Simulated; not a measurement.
# CH6Si: reaction (reductive elimination), part 3 of 4

How high is the barrier for the reaction (reductive elimination)? Relax the two ends, then run a nudged elastic band between them. Meant to form: H2–H3; to break: Si1–H2, Si1–H3. The start is a guess near the saddle point, from which both ends are pulled out.

RKS BHLYP/def2-mTZVP. Earlier steps stand in the parts before.

### 9 Vibrations at the top

The geometry is the highest inner image of the first converged band.

input.yaml

```yaml
crystal:
  periodic: [false, false, false]
  atoms:
    - { symbol: Si, position_ang: [-0.415287, -0.139324, 0.315094] }
    - { symbol: H, position_ang: [0.792721, 0.021912, 1.240825] }
    - { symbol: H, position_ang: [1.223939, 0.188248, 0.280297] }
    - { symbol: C, position_ang: [-0.84944, 1.484164, -0.560207] }
    - { symbol: H, position_ang: [-1.925765, 1.571228, -0.648987] }
    - { symbol: H, position_ang: [-0.515083, 2.326814, 0.034558] }
    - { symbol: H, position_ang: [-0.421566, 1.573679, -1.548779] }
    - { symbol: H, position_ang: [-0.042121, -1.206822, -0.633902] }
basis:
  gaussian: { orbitals: def2-mTZVP }
hamiltonian:
  xc: { name: BHLYP }
phonons: {}
```

On the command line:

```console
$ dft run input.yaml --threads 1 --pin off --max-ram 2048MiB --backend cpu --events-out ev --progress --plain --runs-dir out
```

Output (excerpt; [...] marks lines left out):

```text
Warning: RAYON_NUM_THREADS=1 ignored (pool sized by the plan → 1); use --threads N
[...]
Functional definition: BHLYP
[...]
622 factors; integrals over basis functions are off by at most 6.9e-4 eV
[...]
mean field -9008.86859084 eV, -331.0698142830 hartree, gradient 5.2e-5 eV, S^2 0.000000; 0 other end points of the search recorded, 0 dependent functions left out
[...]
reference -9008.86875418 eV, -331.0698202854 hartree; 13, 13 occupied and 46, 46 virtual orbitals, 622 factors
[...]
622 factors; integrals over basis functions are off by at most 6.9e-4 eV
[...]
WARN: phonons: modes at or below zero, which the zero-point energy, F, S and C_V leave out: 1, the lowest at -1309.49 cm⁻¹. A minimum has none, and a first-order saddle one
[...]
Atom 4 at    -1.925765     1.571228    -0.648987 Å, force     0.000323    -0.000342    -0.001297 eV/Å
Atom 5 at    -0.515083     2.326814     0.034558 Å, force     0.000177     0.001717    -0.004396 eV/Å
Atom 6 at    -0.421566     1.573679    -1.548779 Å, force     0.000594     0.002241    -0.001961 eV/Å
Atom 7 at    -0.042121    -1.206822    -0.633902 Å, force    -0.000061     0.001203    -0.002106 eV/Å
Dipole moment:     0.030991     0.155037    -0.055833 e Å
Vibrations: -1309.49 159.52 509.95 627.41 694.48 813.01 905.81 968.14 1095.81 1381.94 1536.85 1555.03 1651.77 2138.52 2276.27 3131.04 3189.36 3213.67 cm⁻¹, zero-point energy 1.602408 eV
```

Run time: 75 s. Hardware: 1 thread of Intel Xeon Platinum 8175M at 2.50GHz (Skylake/Cascade Lake), shared host; peak memory 0.12 GiB.

Of 18 modes, 1 is imaginary by more than 30 cm⁻¹ (1309i cm⁻¹).

### 10 The band again, with other settings

crystal.atoms is end A as relaxed above, and neb.final_atoms is end B, turned to lie on A. With 5 inner images the band has 7 in all. The start path is listed, through a guess of the saddle.

input.yaml

```yaml
crystal:
  periodic: [false, false, false]
  atoms:
    - { symbol: Si, position_ang: [0.186144, 0.033423, 0.125451] }
    - { symbol: H, position_ang: [-0.054658, -0.133814, 1.571148] }
    - { symbol: H, position_ang: [1.634331, 0.222394, -0.082135] }
    - { symbol: C, position_ang: [-0.774003, 1.49689, -0.54023] }
    - { symbol: H, position_ang: [-1.840593, 1.364791, -0.397338] }
    - { symbol: H, position_ang: [-0.4864, 2.414828, -0.040035] }
    - { symbol: H, position_ang: [-0.598476, 1.631801, -1.601573] }
    - { symbol: H, position_ang: [-0.218947, -1.210413, -0.556389] }
basis:
  gaussian: { orbitals: def2-mTZVP }
hamiltonian:
  xc: { name: BHLYP }
neb:
  order_check: false
  images: 5
  f_tol: 0.03
  max_iterations: 60
  optimiser: lbfgs
  climbing: true
  final_atoms:
    - { symbol: Si, position_ang: [-0.92133764, -0.07946343, 0.53446307] }
    - { symbol: H, position_ang: [1.53528613, 0.04338438, 1.02072748] }
    - { symbol: H, position_ang: [1.71189333, -0.09668496, 0.31483486] }
    - { symbol: C, position_ang: [-0.95160245, 1.50321354, -0.51858765] }
    - { symbol: H, position_ang: [-1.83163838, 1.42813777, -1.16076093] }
    - { symbol: H, position_ang: [-1.06445702, 2.40390299, 0.07179102] }
    - { symbol: H, position_ang: [-0.10571854, 1.621834, -1.18615987] }
    - { symbol: H, position_ang: [-0.52502744, -1.00442429, -0.59740899] }
  initial_path:
    images:
      - { positions_ang: [[0.186144, 0.033423, 0.125451], [-0.054658, -0.133814, 1.571148], [1.634331, 0.222394, -0.082135], [-0.774003, 1.49689, -0.54023], [-1.840593, 1.364791, -0.397338], [-0.4864, 2.414828, -0.040035], [-0.598476, 1.631801, -1.601573], [-0.218947, -1.210413, -0.556389]] }
      - { positions_ang: [[0.12285555, 0.02230349, 0.08543379], [0.30067275, -0.08678158, 1.48704143], [1.61781058, 0.14585022, 0.10776473], [-0.80911719, 1.50653946, -0.56844107], [-1.87266782, 1.33591432, -0.54949791], [-0.60599749, 2.38305378, 0.02345493], [-0.52456655, 1.71702493, -1.58308439], [-0.38159184, -1.20400463, -0.52377251]] }
      - { positions_ang: [[0.05956711, 0.01118398, 0.04541658], [0.6560035, -0.03974916, 1.40293487], [1.60129015, 0.06930644, 0.29766445], [-0.84423137, 1.51618892, -0.59665213], [-1.90474263, 1.30703764, -0.70165783], [-0.72559498, 2.35127957, 0.08694486], [-0.45065711, 1.80224886, -1.56459578], [-0.54423667, -1.19759626, -0.49115602]] }
      - { positions_ang: [[-0.00372134, 6.447e-05, 0.00539937], [1.01133425, 0.00728327, 1.3188283], [1.58476973, -0.00723734, 0.48756418], [-0.87934556, 1.52583838, -0.6248632], [-1.93681745, 1.27816096, -0.85381774], [-0.84519247, 2.31950535, 0.15043478], [-0.37674766, 1.88747279, -1.54610716], [-0.70688151, -1.19118788, -0.45853954]] }
      - { positions_ang: [[-0.30959344, -0.02644483, 0.18175394], [1.18598488, 0.01931697, 1.21946136], [1.62714426, -0.03705321, 0.42998774], [-0.90343119, 1.51829677, -0.58943802], [-1.90175776, 1.32815323, -0.95613214], [-0.91828065, 2.3476379, 0.1242202], [-0.28640462, 1.79892653, -1.42612473], [-0.64626348, -1.12893335, -0.50482935]] }
      - { positions_ang: [[-0.61546554, -0.05295413, 0.3581085], [1.3606355, 0.03135067, 1.12009442], [1.66951879, -0.06686909, 0.3724113], [-0.92751682, 1.51075515, -0.55401283], [-1.86669807, 1.3781455, -1.05844653], [-0.99136884, 2.37577045, 0.09800561], [-0.19606158, 1.71038027, -1.3061423], [-0.58564546, -1.06667882, -0.55111917]] }
      - { positions_ang: [[-0.92133764, -0.07946343, 0.53446307], [1.53528613, 0.04338438, 1.02072748], [1.71189333, -0.09668496, 0.31483486], [-0.95160245, 1.50321354, -0.51858765], [-1.83163838, 1.42813777, -1.16076093], [-1.06445702, 2.40390299, 0.07179102], [-0.10571854, 1.621834, -1.18615987], [-0.52502744, -1.00442429, -0.59740899]] }
```

On the command line:

```console
$ dft run input.yaml --threads 1 --pin off --max-ram 2048MiB --backend cpu --events-out ev --progress --plain --runs-dir out
```

Output:

```text
Warning: RAYON_NUM_THREADS=1 ignored (pool sized by the plan → 1); use --threads N
[... 5 set-up lines as earlier in the session ...]
622 factors; integrals over basis functions are off by at most 6.7e-4 eV
mean field evaluation 1: about -9008.7327 eV, gradient 3.9e1 eV
mean field evaluation 2: about -9009.4811 eV, gradient 3.2e1 eV
mean field evaluation 4: about -9012.0173 eV, gradient 1.7e-1 eV
mean field evaluation 8: about -9012.0156 eV, gradient 8.0e-3 eV
mean field -9012.01564933 eV, -331.1854665493 hartree, gradient 1.8e-5 eV, S^2 0.000000; 0 other end points of the search recorded, 0 dependent functions left out
[... 4 lines left out ...]
mean field -9009.34632323 eV, -331.0873706246 hartree, gradient 5.7e-5 eV, S^2 0.000000; 0 other end points of the search recorded, 0 dependent functions left out
[... 2 lines left out ...]
NEB end point (image 0): max|allowed force component| = 2.838e-3 eV/Å (the criterion of neb.relax_end_points is 1.000e-2)
NEB end point (image 6): max|allowed force component| = 8.019e-3 eV/Å (the criterion of neb.relax_end_points is 1.000e-2)
[... 2 lines left out ...]
mean field -9011.52049915 eV, -331.1672701156 hartree, gradient 6.2e-6 eV, S^2 0.000000; 0 other end points of the search recorded, 0 dependent functions left out
[... 3 lines left out ...]
mean field -9010.09191472 eV, -331.1147706062 hartree, gradient 7.2e-5 eV, S^2 0.000000; 0 other end points of the search recorded, 0 dependent functions left out
[... 4 lines left out ...]
mean field -9007.91570989 eV, -331.0347965539 hartree, gradient 4.0e-5 eV, S^2 0.000000; 0 other end points of the search recorded, 0 dependent functions left out
[... 3 lines left out ...]
mean field -9007.58475877 eV, -331.0226343246 hartree, gradient 5.2e-5 eV, S^2 0.000000; 0 other end points of the search recorded, 0 dependent functions left out
[... 4 lines left out ...]
mean field -9008.70404115 eV, -331.0637671933 hartree, gradient 1.8e-5 eV, S^2 0.000000; 0 other end points of the search recorded, 0 dependent functions left out
[... from here on, the SCF cycles and remarks between the steps are left out, and one step in 2 is shown ...]
NEB iter   1: max|band force component| = 4.798e0 eV/Å  barrier→ = 4.4309 eV  barrier← = 1.7616 eV  Δτ_max = 0.0743 Å  (158 SCF iters)
NEB iter   2: max|band force component| = 3.406e0 eV/Å  barrier→ = 3.9425 eV  barrier← = 1.2732 eV  Δτ_max = 0.1622 Å  (117 SCF iters)
NEB iter   4: max|band force component| = 2.446e0 eV/Å  barrier→ = 3.7085 eV  barrier← = 1.0392 eV  Δτ_max = 0.0403 Å  (114 SCF iters)
NEB iter   6: max|band force component| = 1.303e0 eV/Å  barrier→ = 3.4336 eV  barrier← = 0.7643 eV  Δτ_max = 0.0383 Å  (114 SCF iters)
NEB iter   8: max|band force component| = 6.179e-1 eV/Å  barrier→ = 3.3150 eV  barrier← = 0.6456 eV  Δτ_max = 0.0161 Å  (106 SCF iters)
NEB iter  10: max|band force component| = 6.042e-1 eV/Å  barrier→ = 3.2675 eV  barrier← = 0.5982 eV  Δτ_max = 0.0253 Å  (103 SCF iters)
NEB iter  12: max|band force component| = 5.707e-1 eV/Å  barrier→ = 3.2139 eV  barrier← = 0.5446 eV  Δτ_max = 0.0116 Å  (105 SCF iters)
NEB iter  14: max|band force component| = 5.470e-1 eV/Å  barrier→ = 3.1857 eV  barrier← = 0.5164 eV  Δτ_max = 0.0224 Å  (98 SCF iters)
NEB iter  16: max|band force component| = 5.119e-1 eV/Å  barrier→ = 3.1465 eV  barrier← = 0.4772 eV  Δτ_max = 0.0103 Å  (98 SCF iters)
NEB iter  18: max|band force component| = 7.999e-1 eV/Å  barrier→ = 3.1254 eV  barrier← = 0.4561 eV  CI = image 4  Δτ_max = 0.0129 Å  (99 SCF iters)
NEB iter  20: max|band force component| = 1.971e0 eV/Å  barrier→ = 3.4351 eV  barrier← = 0.7658 eV  CI = image 4  Δτ_max = 0.0332 Å  (114 SCF iters)
NEB iter  22: max|band force component| = 1.259e0 eV/Å  barrier→ = 3.2821 eV  barrier← = 0.6128 eV  CI = image 4  Δτ_max = 0.1118 Å  (106 SCF iters)
NEB iter  24: max|band force component| = 1.005e0 eV/Å  barrier→ = 3.0154 eV  barrier← = 0.3461 eV  CI = image 4  Δτ_max = 0.0601 Å  (102 SCF iters)
NEB iter  26: max|band force component| = 9.996e-1 eV/Å  barrier→ = 3.0787 eV  barrier← = 0.4093 eV  CI = image 4  Δτ_max = 0.0392 Å  (103 SCF iters)
NEB iter  28: max|band force component| = 7.581e-1 eV/Å  barrier→ = 3.1674 eV  barrier← = 0.4981 eV  CI = image 4  Δτ_max = 0.0300 Å  (103 SCF iters)
NEB iter  30: max|band force component| = 4.327e-1 eV/Å  barrier→ = 3.1878 eV  barrier← = 0.5185 eV  CI = image 4  Δτ_max = 0.0126 Å  (101 SCF iters)
NEB iter  32: max|band force component| = 3.064e-1 eV/Å  barrier→ = 3.1866 eV  barrier← = 0.5173 eV  CI = image 4  Δτ_max = 0.0105 Å  (99 SCF iters)
NEB iter  34: max|band force component| = 2.050e-1 eV/Å  barrier→ = 3.1819 eV  barrier← = 0.5126 eV  CI = image 4  Δτ_max = 0.0065 Å  (97 SCF iters)
NEB iter  36: max|band force component| = 1.895e-1 eV/Å  barrier→ = 3.1782 eV  barrier← = 0.5089 eV  CI = image 4  Δτ_max = 0.0067 Å  (90 SCF iters)
NEB iter  38: max|band force component| = 1.643e-1 eV/Å  barrier→ = 3.1751 eV  barrier← = 0.5058 eV  CI = image 4  Δτ_max = 0.0051 Å  (91 SCF iters)
NEB iter  40: max|band force component| = 1.408e-1 eV/Å  barrier→ = 3.1732 eV  barrier← = 0.5039 eV  CI = image 4  Δτ_max = 0.0059 Å  (88 SCF iters)
NEB iter  42: max|band force component| = 1.149e-1 eV/Å  barrier→ = 3.1716 eV  barrier← = 0.5023 eV  CI = image 4  Δτ_max = 0.0039 Å  (90 SCF iters)
NEB iter  44: max|band force component| = 9.698e-2 eV/Å  barrier→ = 3.1705 eV  barrier← = 0.5012 eV  CI = image 4  Δτ_max = 0.0047 Å  (87 SCF iters)
NEB iter  46: max|band force component| = 8.011e-2 eV/Å  barrier→ = 3.1694 eV  barrier← = 0.5001 eV  CI = image 4  Δτ_max = 0.0029 Å  (89 SCF iters)
NEB iter  48: max|band force component| = 7.042e-2 eV/Å  barrier→ = 3.1687 eV  barrier← = 0.4994 eV  CI = image 4  Δτ_max = 0.0036 Å  (88 SCF iters)
NEB iter  50: max|band force component| = 6.377e-2 eV/Å  barrier→ = 3.1678 eV  barrier← = 0.4985 eV  CI = image 4  Δτ_max = 0.0021 Å  (87 SCF iters)
NEB iter  52: max|band force component| = 5.290e-2 eV/Å  barrier→ = 3.1672 eV  barrier← = 0.4979 eV  CI = image 4  Δτ_max = 0.0029 Å  (88 SCF iters)
NEB iter  54: max|band force component| = 5.738e-2 eV/Å  barrier→ = 3.1665 eV  barrier← = 0.4972 eV  CI = image 4  Δτ_max = 0.0016 Å  (87 SCF iters)
NEB iter  56: max|band force component| = 4.453e-2 eV/Å  barrier→ = 3.1661 eV  barrier← = 0.4967 eV  CI = image 4  Δτ_max = 0.0024 Å  (84 SCF iters)
NEB iter  58: max|band force component| = 5.305e-2 eV/Å  barrier→ = 3.1655 eV  barrier← = 0.4961 eV  CI = image 4  Δτ_max = 0.0014 Å  (86 SCF iters)
NEB iter  60: max|band force component| = 4.020e-2 eV/Å  barrier→ = 3.1651 eV  barrier← = 0.4958 eV  CI = image 4  Δτ_max = 0.0021 Å  (84 SCF iters)
[...]
this run last wrote the band of iteration 60 to <dir>
Error: NEB band did not converge after 60 iterations: max|band force component| = 4.02e-2 eV/Å (threshold 3.0e-2); raise `neb.max_iterations` in a new run, which can start from the last band evaluated (`neb.initial_path`, with `crystal.atoms` and `neb.final_atoms` set to its first and last images), add images, or start from endpoints closer to local minima. Where this run's directory can be resumed (`checkpoint.write`), a resume goes on for up to `neb.max_iterations` more; to start a new run from the last band, take its images' positions from the `neb_iteration` event of iteration 60 (`data.images[].positions_ang`), in the event stream of the run that computed that iteration (not this run's, if it was resumed behind it). With `checkpoint.write`, `steps/00-neb/state/checkpoint.json` in the run directory holds the last saved band, under `neb.evaluated.images[].positions_ang` (a band under a hybrid functional on support functions is neither saved nor resumed: `neb.initial_path` says where its path is): check the last entry of `neb.iterations` there, which is earlier than 60 if that iteration was not saved or its write failed. If the band's step has no `state` directory and holds `state.next`, a write was cut short, and the file is under `state.next` instead (behind a loss of power it can be under `state.prev`)
this run wrote the band of iteration 60 to <dir> as well, whether or not its events were kept: a new run's `neb.initial_path` can list its `images[].positions_ang`
a run's events are kept only if it was started with --events-out <file>, and are in that file
```

It took 11 min on 1 thread of Intel Xeon Platinum 8175M at 2.50GHz (Skylake/Cascade Lake), shared host; peak memory 0.12 GiB.

### 11 The band, image by image

The run ended unconverged after 60 band iterations. The table shows its last band, which is no minimum-energy path. The 5 inner images lie between the fixed ends 0 and 6. Energy is taken from image 0, and the path length is the program's own coordinate along the band.

| image | path (Å) | energy (eV) | H2–H3 (Å) | Si1–H2 (Å) | Si1–H3 (Å) | band force (eV/Å) |
| --- | --- | --- | --- | --- | --- | --- |
| 0 | 0.000 | 0.0000 | 2.39 | 1.48 | 1.48 | - |
| 1 | 0.493 | 0.0158 | 2.38 | 1.47 | 1.47 | 0.015 |
| 2 | 0.992 | 0.2709 | 2.12 | 1.46 | 1.45 | 0.038 |
| 3 | 1.497 | 1.7405 | 1.59 | 1.45 | 1.48 | 0.039 |
| 4* | 2.004 | 3.1651 | 1.06 | 1.53 | 1.68 | 0.040 |
| 5 | 2.618 | 2.6950 | 0.76 | 2.04 | 2.21 | 0.040 |
| 6 | 3.230 | 2.6693 | 0.74 | 2.51 | 2.64 | - |

The star marks the climbing image.

image, energy (eV) and a bar:
```
        0      0.000 
        1      0.016 
        2      0.271 ###
        3      1.740 ################
        4      3.165 ##############################
        5      2.695 ##########################
        6      2.669 #########################
```

### 12 Dynamics from the top

It starts at the highest inner image of the first converged band: 200 steps of 0.5 fs at constant energy, with velocities drawn for 300 K.

input.yaml

```yaml
crystal:
  periodic: [false, false, false]
  atoms:
    - { symbol: Si, position_ang: [-0.415287, -0.139324, 0.315094] }
    - { symbol: H, position_ang: [0.792721, 0.021912, 1.240825] }
    - { symbol: H, position_ang: [1.223939, 0.188248, 0.280297] }
    - { symbol: C, position_ang: [-0.84944, 1.484164, -0.560207] }
    - { symbol: H, position_ang: [-1.925765, 1.571228, -0.648987] }
    - { symbol: H, position_ang: [-0.515083, 2.326814, 0.034558] }
    - { symbol: H, position_ang: [-0.421566, 1.573679, -1.548779] }
    - { symbol: H, position_ang: [-0.042121, -1.206822, -0.633902] }
basis:
  gaussian: { orbitals: def2-mTZVP }
hamiltonian:
  xc: { name: BHLYP }
md:
  timestep: 0.5
  n_steps: 200
  ensemble: nve
  temperature: 300.0
  initial_velocities: maxwell_boltzmann
  seed: 11280
```

On the command line:

```console
$ dft run input.yaml --threads 1 --pin off --max-ram 2048MiB --backend cpu --events-out ev --progress --plain --runs-dir out
```

Output (excerpt; [...] marks lines left out):

```text
Warning: RAYON_NUM_THREADS=1 ignored (pool sized by the plan → 1); use --threads N
[...]
[... 1 set-up line as earlier in the session ...]
[...]
622 factors; integrals over basis functions are off by at most 6.9e-4 eV
[...]
mean field -9008.86859084 eV, -331.0698142830 hartree, gradient 5.2e-5 eV, S^2 0.000000; 0 other end points of the search recorded, 0 dependent functions left out
[...]
reference -9008.86875418 eV, -331.0698202854 hartree; 13, 13 occupied and 46, 46 virtual orbitals, 622 factors
[...]
md step    96: t =    48.00 fs  T =   851.6 K  F+E_penalty+E_count = -9009.29507884 eV  E_kin = 0.660476 eV  conserved = -9008.63460331 eV  (22 SCF iters)
md step    97: t =    48.50 fs  T =   910.7 K  F+E_penalty+E_count = -9009.34023386 eV  E_kin = 0.706311 eV  conserved = -9008.63392273 eV  (22 SCF iters)
md step    98: t =    49.00 fs  T =  1031.9 K  F+E_penalty+E_count = -9009.43411385 eV  E_kin = 0.800267 eV  conserved = -9008.63384699 eV  (22 SCF iters)
```

### 13 The log goes on: dynamics from the highest image of the converged band

The log, continued (excerpt; [...] marks lines left out):

```text
md step    99: t =    49.50 fs  T =  1216.3 K  F+E_penalty+E_count = -9009.57780582 eV  E_kin = 0.943294 eV  conserved = -9008.63451222 eV  (22 SCF iters)
[...]
md step   124: t =    62.00 fs  T =  2213.2 K  F+E_penalty+E_count = -9010.35516903 eV  E_kin = 1.716507 eV  conserved = -9008.63866222 eV  (22 SCF iters)
[...]
Atom 4 at    -1.814304     1.834332    -0.018341 Å, force     0.254138    -0.147484     0.786075 eV/Å
Atom 5 at    -0.187686     2.268874    -0.471000 Å, force    -0.463233    -0.441388    -0.475266 eV/Å
Atom 6 at    -1.356832     1.312338    -1.472265 Å, force     0.676847    -0.049731    -0.927254 eV/Å
Atom 7 at    -1.056383    -1.234195    -0.236140 Å, force     1.709943    -1.009676    -2.020185 eV/Å
Dipole moment:     0.161403     0.050669     0.009803 e Å
```

Wall time 7.4 min (1 thread of Intel Xeon Platinum 8175M at 2.50GHz (Skylake/Cascade Lake), shared host); peak memory 0.11 GiB.

[end of part 3 of 4]
